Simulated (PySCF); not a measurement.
Isomers of C4H10S, mass 90.050 u with the commonest isotopes. Computed with PySCF, PBE0-D3(BJ)/def2-SVP geometry optimisation, gas phase. One conformer each, none proved a minimum here; rigid rotors.

Problem. Order these by radius of gyration √(Σ m r²/M), smallest first.
A. `[CH3:1][CH2:2][S:3][CH2:4][CH3:5]` with C1–C2–S3–C4 65°, C2–S3–C4–C5 65° (diethyl sulfide)
B. `[CH3:1][CH2:2][CH2:3][CH2:4][SH:5]` with C1–C2–C3–C4 180°, C2–C3–C4–S5 -177°, C3–C4–S5–H -64°
C. `CC(C)(C)S`
D. `[CH3:1][CH2:2][CH2:3][S:4][CH3:5]` with C1–C2–C3–S4 -177°, C2–C3–S4–C5 -71°

Solution. C (1.582 Å), A (1.703 Å), D (1.876 Å), B (2.130 Å).

Problem. Order these by out-of-plane moment Σ m c² = (Ia + Ib − Ic)/2, smallest first.
A. `[CH3:1][CH2:2][S:3][CH2:4][CH3:5]` with C1–C2–S3–C4 65°, C2–S3–C4–C5 65°
B. `CC(S)(C)C`
C. `[CH3:1][CH2:2][CH2:3][S:4][CH3:5]` with C1–C2–C3–S4 -177°, C2–C3–S4–C5 -71° (methyl propyl sulfide)
D. `[CH3:1][CH2:2][CH2:3][CH2:4][SH:5]` with C1–C2–C3–C4 180°, C2–C3–C4–S5 -177°, C3–C4–S5–H -64°

Solution. D (7.66 u·Å²), C (13.84 u·Å²), A (25.17 u·Å²), B (55.56 u·Å²).

Problem. Order these by rotational constant B, largest first.
A. `[CH3:1][CH2:2][S:3][CH2:4][CH3:5]` with C1–C2–S3–C4 65°, C2–S3–C4–C5 65°
B. `CC(C)(C)S`
C. `[CH3:1][CH2:2][CH2:3][S:4][CH3:5]` with C1–C2–C3–S4 -177°, C2–C3–S4–C5 -71°
D. `[CH3:1][CH2:2][CH2:3][CH2:4][SH:5]` with C1–C2–C3–C4 180°, C2–C3–C4–S5 -177°, C3–C4–S5–H -64°

Solution. B (3001 MHz), A (2629 MHz), C (1846 MHz), D (1312 MHz).

| SMILES | point group | Ia (u·Å²) | Ib (u·Å²) | Ic (u·Å²) | κ | μa (D) | μb (D) | μc (D) |
| --- | --- | --- | --- | --- | --- | --- | --- | --- |
| CCCSC | C1 | 57.13 | 273.73 | 303.17 | -0.95 | 0.92 | 1.22 | 0.53 |
| CC(C)(C)S | Cs | 112.55 | 168.41 | 169.85 | -0.97 | 1.44 | 0.74 | 0.00 |
| CCSCC | C2 | 94.29 | 192.20 | 236.13 | -0.70 | 0.00 | 1.63 | 0.00 |
| CCCCS | – | 31.02 | 385.26 | 400.96 | -0.99 | 1.51 | 0.22 | 0.78 |

Cost: 4 timed runs behind this (PBE0-D3(BJ)/def2-SVP geometry optimisation; inputs of 15 atoms) needed 23 to 58 s of wall time each, on one thread of Arm Neoverse V1 (where recorded). Some hosts were shared with other jobs, which can slow a run.
